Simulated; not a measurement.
**Molecular dynamics of F$_{2}$H$_{2}$Si**

Input:

```yaml
crystal:
  periodic: [false, false, false]
  atoms:
    - { symbol: Si, position_ang: [-0.011603, 0.02063, 0.017116] }
    - { symbol: H, position_ang: [0.024761, -0.042658, 1.510667] }
    - { symbol: F, position_ang: [1.500923, -0.002318, -0.531472] }
    - { symbol: H, position_ang: [-0.703396, 1.219007, -0.549742] }
    - { symbol: F, position_ang: [-0.747886, -1.300662, -0.531769] }
basis:
  gaussian: { orbitals: def2-SVP }
hamiltonian:
  xc: lda
md:
  timestep: 0.5
  n_steps: 150
  ensemble: nvt_langevin
  temperature: 400.0
  initial_velocities: maxwell_boltzmann
  seed: 595549
  friction: 0.01
```

Launched with:

```bash
$ dft run input.yaml --threads 1 --pin off --max-ram 2048MiB --backend cpu --events-out ev --progress --plain --runs-dir out
```

It starts from a relaxed structure.

Output, in part (one step line in 2, the closing report, with atoms numbered from 0):

```
md step     0: t =     0.00 fs  T =   320.0 K  F+E_penalty+E_count = -13273.28103863 eV  E_kin = 0.206816 eV  (21 SCF iters)
md step     2: t =     1.00 fs  T =   317.2 K  F+E_penalty+E_count = -13273.27209608 eV  E_kin = 0.205033 eV  (26 SCF iters)
md step     4: t =     2.00 fs  T =   267.4 K  F+E_penalty+E_count = -13273.24935259 eV  E_kin = 0.172847 eV  (27 SCF iters)
md step     6: t =     3.00 fs  T =   242.6 K  F+E_penalty+E_count = -13273.22075694 eV  E_kin = 0.156792 eV  (27 SCF iters)
md step     8: t =     4.00 fs  T =   166.4 K  F+E_penalty+E_count = -13273.19374103 eV  E_kin = 0.107554 eV  (28 SCF iters)
md step    10: t =     5.00 fs  T =   137.3 K  F+E_penalty+E_count = -13273.17732334 eV  E_kin = 0.088737 eV  (27 SCF iters)
md step    12: t =     6.00 fs  T =   118.7 K  F+E_penalty+E_count = -13273.16723441 eV  E_kin = 0.076713 eV  (27 SCF iters)
md step    14: t =     7.00 fs  T =    89.9 K  F+E_penalty+E_count = -13273.16026615 eV  E_kin = 0.058118 eV  (26 SCF iters)
md step    16: t =     8.00 fs  T =    79.4 K  F+E_penalty+E_count = -13273.15398120 eV  E_kin = 0.051339 eV  (26 SCF iters)
md step    18: t =     9.00 fs  T =    57.0 K  F+E_penalty+E_count = -13273.14825726 eV  E_kin = 0.036816 eV  (26 SCF iters)
md step    20: t =    10.00 fs  T =    62.1 K  F+E_penalty+E_count = -13273.14414640 eV  E_kin = 0.040167 eV  (27 SCF iters)
md step    22: t =    11.00 fs  T =    77.8 K  F+E_penalty+E_count = -13273.14237235 eV  E_kin = 0.050275 eV  (26 SCF iters)
md step    24: t =    12.00 fs  T =    94.9 K  F+E_penalty+E_count = -13273.14857539 eV  E_kin = 0.061352 eV  (26 SCF iters)
md step    26: t =    13.00 fs  T =   121.8 K  F+E_penalty+E_count = -13273.16781370 eV  E_kin = 0.078734 eV  (26 SCF iters)
md step    28: t =    14.00 fs  T =   175.8 K  F+E_penalty+E_count = -13273.19438270 eV  E_kin = 0.113595 eV  (26 SCF iters)
md step    30: t =    15.00 fs  T =   215.5 K  F+E_penalty+E_count = -13273.21765858 eV  E_kin = 0.139293 eV  (26 SCF iters)
md step    32: t =    16.00 fs  T =   223.8 K  F+E_penalty+E_count = -13273.23144796 eV  E_kin = 0.144647 eV  (26 SCF iters)
md step    34: t =    17.00 fs  T =   218.4 K  F+E_penalty+E_count = -13273.23388150 eV  E_kin = 0.141167 eV  (27 SCF iters)
md step    36: t =    18.00 fs  T =   192.0 K  F+E_penalty+E_count = -13273.22921287 eV  E_kin = 0.124061 eV  (27 SCF iters)
md step    38: t =    19.00 fs  T =   164.0 K  F+E_penalty+E_count = -13273.22236362 eV  E_kin = 0.106012 eV  (27 SCF iters)
md step    40: t =    20.00 fs  T =   136.3 K  F+E_penalty+E_count = -13273.21819581 eV  E_kin = 0.088123 eV  (26 SCF iters)
md step    42: t =    21.00 fs  T =   181.3 K  F+E_penalty+E_count = -13273.21588348 eV  E_kin = 0.117145 eV  (26 SCF iters)
md step    44: t =    22.00 fs  T =   179.8 K  F+E_penalty+E_count = -13273.21504418 eV  E_kin = 0.116212 eV  (26 SCF iters)
md step    46: t =    23.00 fs  T =   201.3 K  F+E_penalty+E_count = -13273.21339717 eV  E_kin = 0.130127 eV  (26 SCF iters)
md step    48: t =    24.00 fs  T =   181.3 K  F+E_penalty+E_count = -13273.20589337 eV  E_kin = 0.117194 eV  (27 SCF iters)
md step    50: t =    25.00 fs  T =   151.4 K  F+E_penalty+E_count = -13273.19276483 eV  E_kin = 0.097868 eV  (26 SCF iters)
md step    52: t =    26.00 fs  T =   161.1 K  F+E_penalty+E_count = -13273.18183106 eV  E_kin = 0.104105 eV  (26 SCF iters)
md step    54: t =    27.00 fs  T =   163.7 K  F+E_penalty+E_count = -13273.17623812 eV  E_kin = 0.105829 eV  (25 SCF iters)
md step    56: t =    28.00 fs  T =   158.2 K  F+E_penalty+E_count = -13273.18361249 eV  E_kin = 0.102228 eV  (26 SCF iters)
md step    58: t =    29.00 fs  T =   185.2 K  F+E_penalty+E_count = -13273.19573766 eV  E_kin = 0.119724 eV  (27 SCF iters)
md step    60: t =    30.00 fs  T =   171.4 K  F+E_penalty+E_count = -13273.19843609 eV  E_kin = 0.110796 eV  (27 SCF iters)
md step    62: t =    31.00 fs  T =   192.7 K  F+E_penalty+E_count = -13273.19651677 eV  E_kin = 0.124539 eV  (27 SCF iters)
md step    64: t =    32.00 fs  T =   201.3 K  F+E_penalty+E_count = -13273.19360122 eV  E_kin = 0.130096 eV  (27 SCF iters)
md step    66: t =    33.00 fs  T =   227.3 K  F+E_penalty+E_count = -13273.19504395 eV  E_kin = 0.146930 eV  (27 SCF iters)
md step    68: t =    34.00 fs  T =   170.6 K  F+E_penalty+E_count = -13273.19803934 eV  E_kin = 0.110281 eV  (23 SCF iters)
md step    70: t =    35.00 fs  T =   209.4 K  F+E_penalty+E_count = -13273.20488565 eV  E_kin = 0.135356 eV  (27 SCF iters)
md step    72: t =    36.00 fs  T =   231.4 K  F+E_penalty+E_count = -13273.21122461 eV  E_kin = 0.149585 eV  (26 SCF iters)
md step    74: t =    37.00 fs  T =   280.0 K  F+E_penalty+E_count = -13273.21528594 eV  E_kin = 0.180983 eV  (26 SCF iters)
md step    76: t =    38.00 fs  T =   278.9 K  F+E_penalty+E_count = -13273.21545725 eV  E_kin = 0.180233 eV  (27 SCF iters)
md step    78: t =    39.00 fs  T =   271.9 K  F+E_penalty+E_count = -13273.20811326 eV  E_kin = 0.175708 eV  (26 SCF iters)
md step    80: t =    40.00 fs  T =   251.8 K  F+E_penalty+E_count = -13273.18932570 eV  E_kin = 0.162714 eV  (27 SCF iters)
md step    82: t =    41.00 fs  T =   220.5 K  F+E_penalty+E_count = -13273.16821277 eV  E_kin = 0.142506 eV  (27 SCF iters)
md step    84: t =    42.00 fs  T =   204.2 K  F+E_penalty+E_count = -13273.15442520 eV  E_kin = 0.131970 eV  (27 SCF iters)
md step    86: t =    43.00 fs  T =   208.3 K  F+E_penalty+E_count = -13273.14962872 eV  E_kin = 0.134638 eV  (22 SCF iters)
md step    88: t =    44.00 fs  T =   213.8 K  F+E_penalty+E_count = -13273.14635816 eV  E_kin = 0.138176 eV  (25 SCF iters)
md step    90: t =    45.00 fs  T =   199.6 K  F+E_penalty+E_count = -13273.13291167 eV  E_kin = 0.128985 eV  (27 SCF iters)
md step    92: t =    46.00 fs  T =   198.4 K  F+E_penalty+E_count = -13273.11529786 eV  E_kin = 0.128236 eV  (27 SCF iters)
md step    94: t =    47.00 fs  T =   162.9 K  F+E_penalty+E_count = -13273.09753565 eV  E_kin = 0.105255 eV  (28 SCF iters)
md step    96: t =    48.00 fs  T =   178.4 K  F+E_penalty+E_count = -13273.08970221 eV  E_kin = 0.115306 eV  (27 SCF iters)
md step    98: t =    49.00 fs  T =   215.1 K  F+E_penalty+E_count = -13273.09076105 eV  E_kin = 0.139000 eV  (27 SCF iters)
md step   100: t =    50.00 fs  T =   205.5 K  F+E_penalty+E_count = -13273.09911244 eV  E_kin = 0.132787 eV  (27 SCF iters)
md step   102: t =    51.00 fs  T =   263.2 K  F+E_penalty+E_count = -13273.11486351 eV  E_kin = 0.170094 eV  (28 SCF iters)
md step   104: t =    52.00 fs  T =   287.1 K  F+E_penalty+E_count = -13273.13260029 eV  E_kin = 0.185534 eV  (28 SCF iters)
md step   106: t =    53.00 fs  T =   359.4 K  F+E_penalty+E_count = -13273.15872499 eV  E_kin = 0.232308 eV  (27 SCF iters)
md step   108: t =    54.00 fs  T =   380.5 K  F+E_penalty+E_count = -13273.18179196 eV  E_kin = 0.245935 eV  (26 SCF iters)
md step   110: t =    55.00 fs  T =   369.9 K  F+E_penalty+E_count = -13273.18992671 eV  E_kin = 0.239092 eV  (26 SCF iters)
md step   112: t =    56.00 fs  T =   376.8 K  F+E_penalty+E_count = -13273.18972141 eV  E_kin = 0.243547 eV  (27 SCF iters)
md step   114: t =    57.00 fs  T =   375.5 K  F+E_penalty+E_count = -13273.19312860 eV  E_kin = 0.242714 eV  (27 SCF iters)
md step   116: t =    58.00 fs  T =   414.2 K  F+E_penalty+E_count = -13273.20650373 eV  E_kin = 0.267677 eV  (26 SCF iters)
md step   118: t =    59.00 fs  T =   458.5 K  F+E_penalty+E_count = -13273.22200250 eV  E_kin = 0.296356 eV  (27 SCF iters)
md step   120: t =    60.00 fs  T =   426.7 K  F+E_penalty+E_count = -13273.22396878 eV  E_kin = 0.275771 eV  (27 SCF iters)
md step   122: t =    61.00 fs  T =   370.2 K  F+E_penalty+E_count = -13273.20487857 eV  E_kin = 0.239275 eV  (27 SCF iters)
md step   124: t =    62.00 fs  T =   330.9 K  F+E_penalty+E_count = -13273.16887346 eV  E_kin = 0.213862 eV  (27 SCF iters)
md step   126: t =    63.00 fs  T =   279.0 K  F+E_penalty+E_count = -13273.13480758 eV  E_kin = 0.180294 eV  (27 SCF iters)
md step   128: t =    64.00 fs  T =   227.7 K  F+E_penalty+E_count = -13273.11526431 eV  E_kin = 0.147166 eV  (27 SCF iters)
md step   130: t =    65.00 fs  T =   228.8 K  F+E_penalty+E_count = -13273.10946084 eV  E_kin = 0.147854 eV  (27 SCF iters)
md step   132: t =    66.00 fs  T =   215.3 K  F+E_penalty+E_count = -13273.11182911 eV  E_kin = 0.139149 eV  (27 SCF iters)
md step   134: t =    67.00 fs  T =   218.8 K  F+E_penalty+E_count = -13273.11619859 eV  E_kin = 0.141443 eV  (26 SCF iters)
md step   136: t =    68.00 fs  T =   237.4 K  F+E_penalty+E_count = -13273.11840744 eV  E_kin = 0.153434 eV  (26 SCF iters)
md step   138: t =    69.00 fs  T =   226.7 K  F+E_penalty+E_count = -13273.11584368 eV  E_kin = 0.146493 eV  (27 SCF iters)
md step   140: t =    70.00 fs  T =   229.7 K  F+E_penalty+E_count = -13273.11410235 eV  E_kin = 0.148487 eV  (26 SCF iters)
md step   142: t =    71.00 fs  T =   241.9 K  F+E_penalty+E_count = -13273.12565229 eV  E_kin = 0.156330 eV  (26 SCF iters)
md step   144: t =    72.00 fs  T =   311.5 K  F+E_penalty+E_count = -13273.15431810 eV  E_kin = 0.201334 eV  (26 SCF iters)
md step   146: t =    73.00 fs  T =   358.5 K  F+E_penalty+E_count = -13273.18909296 eV  E_kin = 0.231714 eV  (26 SCF iters)
md step   148: t =    74.00 fs  T =   359.9 K  F+E_penalty+E_count = -13273.22058063 eV  E_kin = 0.232577 eV  (27 SCF iters)
md step   150: t =    75.00 fs  T =   421.8 K  F+E_penalty+E_count = -13273.23861460 eV  E_kin = 0.272637 eV  (22 SCF iters)
Total energy: -13273.23863855 eV, -487.7825230423 hartree
Atom 0 at     0.061950    -0.116962     0.034457 Å, force    -0.236271    -0.597596     0.080579 eV/Å
Atom 1 at     0.345038    -0.330948     1.475891 Å, force     0.126189     0.002907     0.177951 eV/Å
Atom 2 at     1.402053    -0.104527    -0.821060 Å, force     0.781685     0.213865    -0.210506 eV/Å
Atom 3 at    -0.721707     1.070838    -0.278537 Å, force    -0.344300     0.660726    -0.100796 eV/Å
Atom 4 at    -0.728521    -1.391431    -0.529664 Å, force    -0.327303    -0.279901     0.052773 eV/Å
Dipole moment:    -0.073762     0.222041     0.242886 e Å
```

All steps were run. The mean temperature of the second half is 29 % below the set value. A run of 0.075 ps of so small a system gives no equilibrium averages.

The same pairs are bonded in the first frame and the last. Pairs count as bonded within 1.25 times the sum of covalent radii (0.12 Å more for H–H).

Last frame:

```xyz
5
Properties=species:S:1:pos:R:3
Si 0.062 -0.117 0.035
H 0.345 -0.331 1.476
F 1.402 -0.104 -0.821
H -0.722 1.071 -0.279
F -0.729 -1.391 -0.530
```

The run took 97 s on 1 thread of Arm Neoverse V1 (shared host), peak memory 0.087 GiB.
